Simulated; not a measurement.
Anatase TiO2 (metastable phase)

Computed with PBEsol (PAW).

Numerical settings: plane-wave cutoff 500 eV, 8×8×1 k mesh (along the axes of the cell as run), gaussian smearing 0.02 eV, scalar-relativistic PAW data made under PBE.

Cell: relaxed at this level.

```
Item                                 Result
--------------------------------  ---------
surface energy of the (001) face  1.19 J/m²
ionisation potential of the slab    6.23 eV
```

The slab of 24 atoms is relaxed and unreconstructed.

Cost on a shared machine: about 6 core-minutes (a rough figure).
